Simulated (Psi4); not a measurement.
# CH2F2 (difluoromethane): M06-L/aug-pcseg-2 (density fitting, sweep point 3)

Aim: the vertical ionisation energy of CH2F2 (difluoromethane) at M06-L/aug-pcseg-2 (density fitting, sweep point 3), from 2 runs. 

The results are computed with Psi4 1.11.

## 1. The system as given

CH2F2 has 5 atoms, charge 0, and is taken as a singlet. SMILES: `FCF`. Geometry: relaxed at PBE0-D4/def2-TZVP.

Bond lengths: F1–C2 1.351 Å, C2–F3 1.351 Å, C2–H4 1.093 Å, C2–H5 1.094 Å. Angles: F1–C2–F3 108.6°, F1–C2–H4 108.8°, F1–C2–H5 108.8°, F3–C2–H4 108.8°, F3–C2–H5 108.8°, H4–C2–H5 113.0°.

## 2. A single-point energy at M06-L/aug-pcseg-2 (density fitting, sweep point 3)

The input, input.dat:

```
memory 1.6 GB

molecule m {
  0 1
  F     -1.073300     0.191200     0.698300
  C      0.010100    -0.016900    -0.082300
  F      1.090500    -0.179200     0.713200
  H     -0.142700    -0.932900    -0.659500
  H      0.165300     0.864200    -0.711100
  symmetry c1
}

set {
  basis aug-pcseg-2
  puream true
  scf_type df
  dft_radial_points 99
  dft_spherical_points 590
}

energy('m06-l')
```

Launch:

```bash
$ psi4 -i input.dat -o output.dat -n 1
```

output.dat, shortened:

```text
[...]
  Running in c1 symmetry.
[...]
  Nuclear repulsion =   77.468210530799951
[...]
  Multiplicity = 1
[...]
  Nalpha       = 13
  Nbeta        = 13
[...]
    Number of basis functions: 184
[...]
   @DF-RKS iter   1:  -238.96195913895198   -3.30102e-01   2.48742e-03 ADIIS/DIIS
[...]
   @DF-RKS iter   8:  -239.04174652503002   -1.79033e-08   1.96441e-07 DIIS
[...]
    Orbital Energies [Eh]
    ---------------------
    Doubly Occupied:
       1A    -24.503851     2A    -24.503846     3A    -10.207492
       4A     -1.233317     5A     -1.180763     6A     -0.670143
       7A     -0.509376     8A     -0.506950     9A     -0.506291
      10A     -0.381120    11A     -0.374943    12A     -0.363014
      13A     -0.306451
[...]
  @DF-RKS Final Energy:  -239.04174652503002
   => Energetics <=
    Nuclear Repulsion Energy =             77.4682105307999507
    One-Electron Energy =                -485.0426751348871903
    Two-Electron Energy =                 195.6282148405677503
    DFT Exchange-Correlation Energy =     -27.0954967615105708
    Empirical Dispersion Energy =           0.0000000000000000
    VV10 Nonlocal Energy =                  0.0000000000000000
    Total Energy =                       -239.0417465250300211
[...]
 Multipole Moments:
 ------------------------------------------------------------------------------------
     Multipole            Electronic (a.u.)      Nuclear  (a.u.)        Total (a.u.)
 ------------------------------------------------------------------------------------
 L = 1.  Multiply by 2.5417464519 to convert [e a0] to [Debye]
 Dipole X            :         -0.0038279            0.0050676            0.0012398
 Dipole Y            :          0.0564748           -0.0757344           -0.0192595
 Dipole Z            :          1.9490326           -2.6109082           -0.6618756
 Magnitude           :                                                    0.6621569
[...]
```

Wall time 29 s (1 thread of Intel Xeon 6975P-C (Granite Rapids), shared host); peak memory 1.2 GiB.

## 3. The doublet cation, same level

The input, input.dat:

```
memory 1600 mb

molecule m {
  1 2
  F     -1.073300     0.191200     0.698300
  C      0.010100    -0.016900    -0.082300
  F      1.090500    -0.179200     0.713200
  H     -0.142700    -0.932900    -0.659500
  H      0.165300     0.864200    -0.711100
  symmetry c1
}

set basis aug-pcseg-2
set reference uks
set puream true
set scf_type df
set dft_radial_points 99
set dft_spherical_points 590
set maxiter 150

energy_value, wavefunction = energy("m06-l", return_wfn=True)
```

Launch:

```bash
$ psi4 -i input.dat -o output.dat -n 1
```

output.dat, shortened:

```text
[...]
  Running in c1 symmetry.
[...]
  Nuclear repulsion =   77.468210530799951
[...]
  Multiplicity = 2
[...]
  Nalpha       = 13
  Nbeta        = 12
[...]
    Number of basis functions: 184
[...]
   @DF-UKS iter   1:  -238.55652134226295    7.53354e-02   1.31663e-03 DIIS/ADIIS
[...]
   @DF-UKS iter   9:  -238.58287639452834   -3.01409e-08   2.28305e-07 DIIS
[...]
   @S^2 Observed:                7.528412154E-01
[...]
    Orbital Energies [Eh]
    ---------------------
    Alpha Occupied:
       1A    -24.879205     2A    -24.879203     3A    -10.557740
       4A     -1.586824     5A     -1.535389     6A     -1.016947
       7A     -0.862130     8A     -0.848779     9A     -0.846432
      10A     -0.746018    11A     -0.714710    12A     -0.702586
      13A     -0.668397
    Alpha Virtual:
      14A     -0.232873    15A     -0.224553    16A     -0.197381
      17A     -0.179426    18A     -0.120729    19A     -0.108098
      20A     -0.104354    21A     -0.099531    22A     -0.069785
      23A     -0.062273    24A     -0.061892    25A     -0.058475
[...]
  @DF-UKS Final Energy:  -238.58287639452834
   => Energetics <=
    Nuclear Repulsion Energy =             77.4682105307999507
    One-Electron Energy =                -476.1103445859790781
    Two-Electron Energy =                 186.7174127368475354
    DFT Exchange-Correlation Energy =     -26.6581550761967705
    Empirical Dispersion Energy =           0.0000000000000000
    VV10 Nonlocal Energy =                  0.0000000000000000
    Total Energy =                       -238.5828763945283413
[...]
 Multipole Moments:
 ------------------------------------------------------------------------------------
     Multipole            Electronic (a.u.)      Nuclear  (a.u.)        Total (a.u.)
 ------------------------------------------------------------------------------------
 L = 1.  Multiply by 2.5417464519 to convert [e a0] to [Debye]
 Dipole X            :         -0.0025086            0.0050676            0.0025590
 Dipole Y            :          0.0376589           -0.0757344           -0.0380754
 Dipole Z            :          1.2968409           -2.6109082           -1.3140673
 Magnitude           :                                                    1.3146213
[...]
```

Run time: 53 s. Hardware: 1 thread of Intel Xeon 6975P-C (Granite Rapids), shared host; peak memory 1.2 GiB.

## 4. Outcome

At M06-L/aug-pcseg-2 (density fitting, sweep point 3):

| quantity | value |
| --- | --- |
| singlet CH2F2: total energy | -239.04175 Eh |
| singlet CH2F2: dipole moment | 1.68 D |
| singlet CH2F2: HOMO energy | -8.34 eV |
| singlet CH2F2: LUMO energy | -0.28 eV |
| singlet CH2F2: HOMO–LUMO gap | 8.06 eV |
| doublet cation: total energy | -238.58288 Eh |
| doublet cation: HOMO energy (highest over α and β) | -18.19 eV |
| doublet cation: LUMO energy (lowest over α and β) | -16.67 eV |
| doublet cation: ⟨S²⟩ | 0.753 |
| vertical ionisation energy (to the doublet cation) | 12.486 eV |

In words: The vertical ionisation energy comes to 12.49 eV (288 kcal/mol). −ε(HOMO) before ionisation, 8.34 eV, is 4.15 eV below this ionisation energy.
